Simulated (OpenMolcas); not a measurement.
# A workflow on NH2 (SMILES [NH2])

We compute a single-point energy (UHF/pcseg-0), then a single-point energy (CASSCF(3,3)/pcseg-0), then the energy (CASPT2(3,3)/pcseg-0), then the energy (SC-NEVPT2(3,3)/pcseg-0), then a single-point energy (MRCI(3,3)/pcseg-0) of NH2. 

Program for the calculation: OpenMolcas 26.06.

### 1 The system as given

NH2 has 3 atoms, charge 0, and is taken as a doublet. As SMILES, `[NH2]`. The N1–H2 distance was set to 1.775 Å, away from the relaxed value. At this shape a bond of the SMILES string is far longer than usual.

Bond lengths: N1–H3 1.014 Å. A long bond or contact: N1–H2 1.775 Å.

### 2 A single-point energy at UHF/pcseg-0 (run 1)

step1.input

```
&GATEWAY
 BasLib
 $CurrDir
 Coord
 3
 angstrom
 N        0.420874      -0.934023       0.133928
 H        0.155580       0.820260       0.174790
 H       -0.349066      -1.389853      -0.343732
 Basis
 pcseg-0
 Group
 NoSym

&SEWARD

&SCF
 UHF
 Spin
 2
 Scramble
 0.25
 PrOrbitals
 1 1
```

The basis set pcseg-0 is read from a file made from the Basis Set Exchange's data (not shown).

On the command line:

```
$ export MOLCAS_MEM=1860
$ pymolcas step1.input > step1.log
```

Output:

```text
--- Start Module: gateway ---
[...]
--- Stop Module: gateway /rc=_RC_ALL_IS_WELL_ ---
--- Start Module: seward ---
[...]
      Basis functions           13
--- Stop Module: seward /rc=_RC_ALL_IS_WELL_ ---
--- Start Module: scf ---
[...]
       Convergence after  25 Iterations
[...]
::    Total SCF energy                                -55.3075186587
[...]
      Total spin, S                                     0.8197783225
[...]
      Total electronic charge=    9.000000
      Total            charge=   -0.000000
[...]
      Dipole Moment (debye):
      Origin of the operator (angstrom)=    0.3557   -0.8523    0.1064
                   X= -1.5470E+00               Y= -5.9973E-01               Z= -9.2575E-01           Total=  1.9000E+00
      Quadrupole Moment (debye*angstrom):
[...]
--- Stop Module: scf /rc=_RC_ALL_IS_WELL_ ---
[...]
```

It took 2 s on 1 thread of Arm Neoverse V1, shared host; peak memory 0.37 GiB.

### 3 A single-point energy at CASSCF(3,3)/pcseg-0 (run 2)

step2.input

```
>>> EXPORT MOLCAS_PRINT=2

&GATEWAY
 BASLIB=$CurrDir
 COORD
 3
 angstrom
 N        0.420874      -0.934023       0.133928
 H        0.155580       0.820260       0.174790
 H       -0.349066      -1.389853      -0.343732
 BASIS=pcseg-0
 GROUP=NoSym

&SEWARD

&RASSCF
 FILEORB=$CurrDir/step1.UnaOrb
 SPIN=2
 NACTEL=3 0 0
 INACTIVE=3
 RAS2=3
 ORBLISTING=Nothing
 ORBAPPEAR=Compact
```

The basis set pcseg-0 is read from a file made from the Basis Set Exchange's data (not shown).

On the command line:

```
$ export MOLCAS_MEM=1860
$ pymolcas step2.input > step2.log
```

Output:

```text
--- Start Module: gateway ---
[...]
--- Stop Module: gateway /rc=_RC_ALL_IS_WELL_ ---
--- Start Module: seward ---
[...]
      Basis functions           13
--- Stop Module: seward /rc=_RC_ALL_IS_WELL_ ---
--- Start Module: rasscf ---
[...]
      Number of active orbitals                  3
[...]
      Spin quantum number                      0.5
[...]
      Active orbitals                            3
[...]
      Number of CSFs                             8
[...]
      Number of root(s) required                 1
[...]
      Convergence after 11 iterations
[...]
      printout of CI-coefficients larger than  0.05 for root  1
      energy=     -55.327639
      conf/sym  111     Coeff  Weight
             1  2u0  -0.92037 0.84707
             4  udu  -0.16818 0.02828
             6  uud  -0.09710 0.00943
             8  0u2  -0.33944 0.11522
      Natural orbitals and occupation numbers for root  1
      sym 1:   1.731856   1.000000   0.268144
      ************************************************************************************************************************
      *                                                    Final results                                                     *
[...]
::    RASSCF root number  1 Total energy:    -55.32763897
[...]
      Total electronic charge=    9.000000
      Total            charge=   -0.000000
[...]
      Dipole Moment (debye):
      Origin of the operator (angstrom)=    0.3557   -0.8523    0.1064
                   X= -1.6171E+00               Y= -2.8996E-01               Z= -9.3147E-01           Total=  1.8886E+00
      Quadrupole Moment (debye*angstrom):
[...]
--- Stop Module: rasscf /rc=_RC_ALL_IS_WELL_ ---
[...]
```

It took 1.8 s on 1 thread of Arm Neoverse V1, shared host; peak memory 0.37 GiB.

### 4 A single-point energy at CASPT2(3,3)/pcseg-0 (run 3)

step3.inp

```
&GATEWAY
 BASLIB=$CurrDir
 COORD
 3
 angstrom
 N        0.420874      -0.934023       0.133928
 H        0.155580       0.820260       0.174790
 H       -0.349066      -1.389853      -0.343732
 BASIS=pcseg-0
 GROUP=NoSym

&SEWARD

&RASSCF
 FILEORB=$CurrDir/step2.RasOrb
 SPIN=2
 NACTEL=3 0 0
 INACTIVE=3
 RAS2=3
 ORBLISTING=Nothing
 ORBAPPEAR=Compact

&CASPT2
 IMAGINARY=0.1
 FROZEN=1
```

The basis set pcseg-0 is read from a file made from the Basis Set Exchange's data (not shown).

On the command line:

```
$ export MOLCAS_MEM=1860
$ pymolcas step3.inp > step3.log
```

Output:

```text
--- Start Module: gateway ---
[...]
--- Stop Module: gateway /rc=_RC_ALL_IS_WELL_ ---
[...]
      Basis functions           13
[...]
--- Start Module: rasscf ---
[...]
      Number of active orbitals                  3
[...]
      Spin quantum number                      0.5
[...]
      Active orbitals                            3
[...]
      Number of CSFs                             8
[...]
      Number of root(s) required                 1
[...]
      Convergence after  4 iterations
[...]
      printout of CI-coefficients larger than  0.05 for root  1
      energy=     -55.327639
      conf/sym  111     Coeff  Weight
             1  2u0  -0.92037 0.84707
             4  udu  -0.16818 0.02828
             6  uud  -0.09710 0.00943
             8  0u2  -0.33944 0.11522
      Natural orbitals and occupation numbers for root  1
      sym 1:   1.731856   1.000000   0.268144
      ************************************************************************************************************************
      *                                                    Final results                                                     *
[...]
::    RASSCF root number  1 Total energy:    -55.32763897
[...]
      Total electronic charge=    9.000000
      Total            charge=   -0.000000
[...]
      Dipole Moment (debye):
      Origin of the operator (angstrom)=    0.3557   -0.8523    0.1064
                   X= -1.6171E+00               Y= -2.8994E-01               Z= -9.3147E-01           Total=  1.8885E+00
      Quadrupole Moment (debye*angstrom):
[...]
--- Stop Module: rasscf /rc=_RC_ALL_IS_WELL_ ---
--- Start Module: caspt2 ---
[...]
 ###    WARNING: User changed nr of frozen orbitals.                         ###
 ###############################################################################
[...]
      E2 (Variational):          -0.0662727225
      Total energy:             -55.3939116924
[...]
      Reference weight:           0.97810
[...]
::    CASPT2 Root  1     Total energy:    -55.39391169
[...]
--- Stop Module: caspt2 /rc=_RC_ALL_IS_WELL_ ---
[...]
```

Run time: 1.7 s. Hardware: 1 thread of Arm Neoverse V1, shared host; peak memory 0.37 GiB.

### 5 A single-point energy at SC-NEVPT2(3,3)/pcseg-0 (run 4)

step4.inp

```
* H2N NEVPT2

&GATEWAY
 BasLib=$CurrDir
 Coord
 3
 angstrom
 N        0.420874      -0.934023       0.133928
 H        0.155580       0.820260       0.174790
 H       -0.349066      -1.389853      -0.343732
 Basis=pcseg-0
 Group=NoSym

&SEWARD

&RASSCF
 FileOrb=$CurrDir/step2.RasOrb
 Spin=2
 Nactel=3 0 0
 Inactive=3
 Ras2=3
 OrbListing=Nothing
 OrbAppear=Compact

&CASPT2
 SC-NEVPT2
 Frozen=1
```

The basis set pcseg-0 is read from a file made from the Basis Set Exchange's data (not shown).

On the command line:

```
$ export MOLCAS_MEM=1860
$ pymolcas step4.inp > step4.log
```

Output:

```text
--- Start Module: gateway ---
[...]
--- Stop Module: gateway /rc=_RC_ALL_IS_WELL_ ---
[...]
      Basis functions           13
[...]
--- Start Module: rasscf ---
[...]
      Number of active orbitals                  3
[...]
      Spin quantum number                      0.5
[...]
      Active orbitals                            3
[...]
      Number of CSFs                             8
[...]
      Number of root(s) required                 1
[...]
      Convergence after  4 iterations
[...]
      printout of CI-coefficients larger than  0.05 for root  1
      energy=     -55.327639
      conf/sym  111     Coeff  Weight
             1  2u0  -0.92037 0.84707
             4  udu  -0.16818 0.02828
             6  uud  -0.09710 0.00943
             8  0u2  -0.33944 0.11522
      Natural orbitals and occupation numbers for root  1
      sym 1:   1.731856   1.000000   0.268144
      ************************************************************************************************************************
      *                                                    Final results                                                     *
[...]
::    RASSCF root number  1 Total energy:    -55.32763897
[...]
      Total electronic charge=    9.000000
      Total            charge=   -0.000000
[...]
      Dipole Moment (debye):
      Origin of the operator (angstrom)=    0.3557   -0.8523    0.1064
                   X= -1.6171E+00               Y= -2.8994E-01               Z= -9.3147E-01           Total=  1.8885E+00
      Quadrupole Moment (debye*angstrom):
[...]
--- Stop Module: rasscf /rc=_RC_ALL_IS_WELL_ ---
--- Start Module: caspt2 ---
[...]
 ###    WARNING: User changed nr of frozen orbitals.                         ###
 ###############################################################################
[...]
      E2 (Variational):          -0.0648687622
[...]
      E2 (Variational):          -0.0647425208
      Total energy:             -55.3923814907
[...]
      Reference weight:           0.97889
[...]
::    SC-NEVPT2 Root  1     Total energy:    -55.39238149
[...]
--- Stop Module: caspt2 /rc=_RC_ALL_IS_WELL_ ---
[...]
```

Wall time 1.7 s (1 thread of Arm Neoverse V1, shared host); peak memory 0.37 GiB.

### 6 The energy at MRCI(3,3)/pcseg-0 (run 5)

step5.input

```
* H2N MRCI

&GATEWAY
 BasLib
 $CurrDir
 Coord
 3
 angstrom
 N        0.420874      -0.934023       0.133928
 H        0.155580       0.820260       0.174790
 H       -0.349066      -1.389853      -0.343732
 Basis
 pcseg-0
 Group
 NoSym

&SEWARD

&RASSCF
 FileOrb
 $CurrDir/step2.RasOrb
 Spin
 2
 Nactel
 3 0 0
 Inactive
 3
 Ras2
 3
 OrbListing
 Nothing
 OrbAppear
 Compact

&MOTRA
 LumOrb
 Frozen
 1

&GUGA
 Electrons
 7
 Spin
 2
 Inactive
 2
 Active
 3
 CIAll
 1

&MRCI
 SDCI
```

The basis set pcseg-0 is read from a file made from the Basis Set Exchange's data (not shown).

On the command line:

```
$ export MOLCAS_MEM=1860
$ pymolcas step5.input > step5.log
```

Output:

```text
--- Start Module: gateway ---
[...]
--- Stop Module: gateway /rc=_RC_ALL_IS_WELL_ ---
[...]
      Basis functions           13
[...]
      Number of active orbitals                  3
[...]
      Spin quantum number                      0.5
[...]
      Active orbitals                            3
[...]
      Number of CSFs                             8
[...]
      Number of root(s) required                 1
[...]
      Convergence after  4 iterations
[...]
      printout of CI-coefficients larger than  0.05 for root  1
      energy=     -55.327639
      conf/sym  111     Coeff  Weight
             1  2u0  -0.92037 0.84707
             4  udu  -0.16818 0.02828
             6  uud  -0.09710 0.00943
             8  0u2  -0.33944 0.11522
      Natural orbitals and occupation numbers for root  1
      sym 1:   1.731856   1.000000   0.268144
      ************************************************************************************************************************
      *                                                    Final results                                                     *
[...]
::    RASSCF root number  1 Total energy:    -55.32763897
[...]
      Dipole Moment (debye):
      Origin of the operator (angstrom)=    0.3557   -0.8523    0.1064
                   X= -1.6171E+00               Y= -2.8994E-01               Z= -9.3147E-01           Total=  1.8885E+00
      Quadrupole Moment (debye*angstrom):
[...]
      *** WARNING: Default frozen orbitals is overwritten by user input.
      *** Default values:   1
[...]
--- Start Module: guga ---
[...]
--- Stop Module: guga /rc=_RC_ALL_IS_WELL_ ---
--- Start Module: mrci ---
[...]
       (But an ACPF correction will be computed)
       USE THE DEFAULT ACPF G-VALUE GFAC=  0.28571428571428570
[...]
                      CI ENERGY:   -55.40345157
[...]
                ACPF CORRECTION:    -0.00171271
[...]
      Total electronic charge=    9.000000
      Total            charge=   -0.000000
[...]
     ACPF CORRECTION:     -0.00171271
[...]
  CI State   1     Total energy:    -55.40345157     QDav:     -0.00241966     QACPF:     -0.00171271
[...]
--- Stop Module: mrci /rc=_RC_ALL_IS_WELL_ ---
[...]
```

It took 1.9 s on 1 thread of Arm Neoverse V1, shared host; peak memory 0.37 GiB.

### 7 Summary of results

| quantity | value |
| --- | --- |
| run 1, UHF/pcseg-0: total energy | -55.30752 Eh |
| run 1, UHF/pcseg-0: dipole moment | 1.90 D |
| run 1, UHF/pcseg-0: HOMO energy (highest over α and β) | -11.51 eV |
| run 1, UHF/pcseg-0: LUMO energy (lowest over α and β) | 3.14 eV |
| run 1, UHF/pcseg-0: ⟨S²⟩ | 1.492 |
| run 2, CASSCF(3,3)/pcseg-0: total energy | -55.32764 Eh |
| run 2, CASSCF(3,3)/pcseg-0: dipole moment (CASSCF density) | 1.89 D |
| run 3, CASPT2(3,3)/pcseg-0: total energy | -55.39391 Eh |
| run 3, CASPT2(3,3)/pcseg-0: dipole moment (CASSCF density) | 1.89 D |
| run 4, SC-NEVPT2(3,3)/pcseg-0: total energy | -55.39238 Eh |
| run 4, SC-NEVPT2(3,3)/pcseg-0: dipole moment (CASSCF density) | 1.89 D |
| run 5, MRCI(3,3)/pcseg-0: total energy | -55.40345 Eh |
| run 5, MRCI(3,3)/pcseg-0: dipole moment (CASSCF density) | 1.89 D |

**Reading.** ⟨S²⟩ (run 1, UHF/pcseg-0) is 1.49 where a pure doublet has 0.75: the reference is spin-contaminated. Mulliken charges (run 1, UHF/pcseg-0) run from -0.29 on N1 to +0.27 on H3. Mulliken charges (run 2, CASSCF(3,3)/pcseg-0) run from -0.31 on N1 to +0.28 on H3.
